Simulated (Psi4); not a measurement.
**B3LYP/2ZaPa-NR (sweep point 1) run of CH3Cl (chloromethane)**

Aim: the vertical ionisation energy of CH3Cl (chloromethane) at B3LYP/2ZaPa-NR (sweep point 1), from 2 runs. 

The calculation is run with Psi4 1.11.

## 1. The system as given

CH3Cl: 5 atoms, total charge 0, spin state singlet. SMILES: `CCl`. The coordinates come from a PBE0-D4/def2-TZVP relaxation.

Bond lengths: C1–Cl2 1.773 Å, C1–H3 1.087 Å, C1–H4 1.088 Å, C1–H5 1.088 Å. Angles: Cl2–C1–H3 108.7°, Cl2–C1–H4 108.7°, Cl2–C1–H5 108.6°, H3–C1–H4 110.3°, H3–C1–H5 110.3°, H4–C1–H5 110.3°.

## 2. A single-point energy at B3LYP/2ZaPa-NR (sweep point 1)

ch3cl.dat

```
memory 1600 MB

molecule system {
  0 1
  C     -0.22846789     0.01889726     0.09694295
  Cl     2.77676357    -0.54953236    -1.27084082
  H     -0.53819400    -1.35191007     1.59625166
  H     -1.66295899    -0.18349241    -1.36079178
  H     -0.25284536     1.92695373     0.86001436
  units au
  symmetry c1
}

set {
  puream               true
  scf_type             pk
  dft_radial_points    99
  dft_spherical_points 590
}

E, wfn = energy('b3lyp/2ZaPa-NR', return_wfn=True)
```

Run with:

```bash
$ psi4 ch3cl.dat ch3cl.out -n 1
```

ch3cl.out:

```text
[...]
  Running in c1 symmetry.
[...]
  Nuclear repulsion =   51.538287124093053
[...]
  Multiplicity = 1
[...]
  Nalpha       = 13
  Nbeta        = 13
[...]
    Number of basis functions: 63
[...]
   @RKS iter   1:  -499.94168464356983   -1.48869e-01   9.50321e-03 ADIIS/DIIS
[...]
   @RKS iter   8:  -500.13109913926797   -3.41720e-09   8.76284e-08 DIIS
[...]
    Orbital Energies [Eh]
    ---------------------
    Doubly Occupied:
       1A   -101.528849     2A    -10.242329     3A     -9.453299
       4A     -7.215145     5A     -7.205360     6A     -7.205360
       7A     -0.860959     8A     -0.682583     9A     -0.456195
      10A     -0.456171    11A     -0.421719    12A     -0.302345
      13A     -0.302340
[...]
  @RKS Final Energy:  -500.13109913926797
   => Energetics <=
    Nuclear Repulsion Energy =             51.5382871240930527
    One-Electron Energy =                -790.6961817548450426
    Two-Electron Energy =                 267.0795535319973055
    DFT Exchange-Correlation Energy =     -28.0527580405132646
    Empirical Dispersion Energy =           0.0000000000000000
    VV10 Nonlocal Energy =                  0.0000000000000000
    Total Energy =                       -500.1310991392679739
[...]
 Multipole Moments:
 ------------------------------------------------------------------------------------
     Multipole            Electronic (a.u.)      Nuclear  (a.u.)        Total (a.u.)
 ------------------------------------------------------------------------------------
 L = 1.  Multiply by 2.5417464519 to convert [e a0] to [Debye]
 Dipole X            :          3.6898592           -4.4075765           -0.7177173
 Dipole Y            :         -0.6980658            0.8338383            0.1357725
 Dipole Z            :         -1.6792461            2.0058950            0.3266489
 Magnitude           :                                                    0.8001573
[...]
```

Wall time 5.1 s (1 thread of Intel Xeon Platinum 8488C (Sapphire Rapids), shared host); peak memory 0.73 GiB.

## 3. The doublet cation, same level

job.dat

```
memory 1600 MB

molecule {
  1 2
  C     -0.22846789     0.01889726     0.09694295
  Cl     2.77676357    -0.54953236    -1.27084082
  H     -0.53819400    -1.35191007     1.59625166
  H     -1.66295899    -0.18349241    -1.36079178
  H     -0.25284536     1.92695373     0.86001436
  units au
  symmetry c1
}

set {
  basis                2ZaPa-NR
  reference            uks
  puream               true
  scf_type             pk
  dft_radial_points    99
  dft_spherical_points 590
  maxiter              150
}

e_tot = energy("b3lyp")
```

Run with:

```bash
$ psi4 -i job.dat -o job.out -n 1
```

job.out:

```text
[...]
  Running in c1 symmetry.
[...]
  Nuclear repulsion =   51.538287124093053
[...]
  Multiplicity = 2
[...]
  Nalpha       = 13
  Nbeta        = 12
[...]
    Number of basis functions: 63
[...]
   @UKS iter   1:  -499.50638659642965    2.86429e-01   9.82915e-03 DIIS/ADIIS
[...]
   @UKS iter   9:  -499.71489254363860   -3.65570e-08   4.40894e-07 DIIS
[...]
   @S^2 Observed:                7.527669216E-01
[...]
    Orbital Energies [Eh]
    ---------------------
    Alpha Occupied:
       1A   -101.919358     2A    -10.516775     3A     -9.838010
       4A     -7.606261     5A     -7.594504     6A     -7.584780
       7A     -1.208893     8A     -0.975401     9A     -0.756171
      10A     -0.735740    11A     -0.727939    12A     -0.659272
      13A     -0.621115
    Alpha Virtual:
      14A     -0.268422    15A     -0.187487    16A     -0.135707
      17A     -0.130114    18A     -0.116922    19A     -0.088991
      20A     -0.088571    21A     -0.082983    22A     -0.064546
      23A     -0.060606    24A     -0.025972    25A     -0.017642
[...]
  @UKS Final Energy:  -499.71489254363860
   => Energetics <=
    Nuclear Repulsion Energy =             51.5382871240930527
    One-Electron Energy =                -782.0640191680470252
    Two-Electron Energy =                 258.5831545573714152
    DFT Exchange-Correlation Energy =     -27.7723150570559767
    Empirical Dispersion Energy =           0.0000000000000000
    VV10 Nonlocal Energy =                  0.0000000000000000
    Total Energy =                       -499.7148925436385980
[...]
 Multipole Moments:
 ------------------------------------------------------------------------------------
     Multipole            Electronic (a.u.)      Nuclear  (a.u.)        Total (a.u.)
 ------------------------------------------------------------------------------------
 L = 1.  Multiply by 2.5417464519 to convert [e a0] to [Debye]
 Dipole X            :          3.5980640           -4.4075765           -0.8095124
 Dipole Y            :         -0.6379250            0.8338383            0.1959132
 Dipole Z            :         -1.6744742            2.0058950            0.3314208
 Magnitude           :                                                    0.8963995
[...]
```

Run time: 7.8 s. Hardware: 1 thread of Intel Xeon Platinum 8488C (Sapphire Rapids), shared host; peak memory 0.73 GiB.

## 4. Results

At B3LYP/2ZaPa-NR (sweep point 1):

| quantity | value |
| --- | --- |
| singlet CH3Cl: total energy | -500.13110 Eh |
| singlet CH3Cl: dipole moment | 2.03 D |
| singlet CH3Cl: HOMO energy | -8.23 eV |
| singlet CH3Cl: LUMO energy | -0.43 eV |
| singlet CH3Cl: HOMO–LUMO gap | 7.80 eV |
| doublet cation: total energy | -499.71489 Eh |
| doublet cation: HOMO energy (highest over α and β) | -16.57 eV |
| doublet cation: LUMO energy (lowest over α and β) | -14.43 eV |
| doublet cation: ⟨S²⟩ | 0.753 |
| vertical ionisation energy (to the doublet cation) | 11.326 eV |

What this shows: The vertical ionisation energy comes to 11.33 eV (261 kcal/mol). −ε(HOMO) before ionisation, 8.23 eV, is 3.10 eV below this ionisation energy.
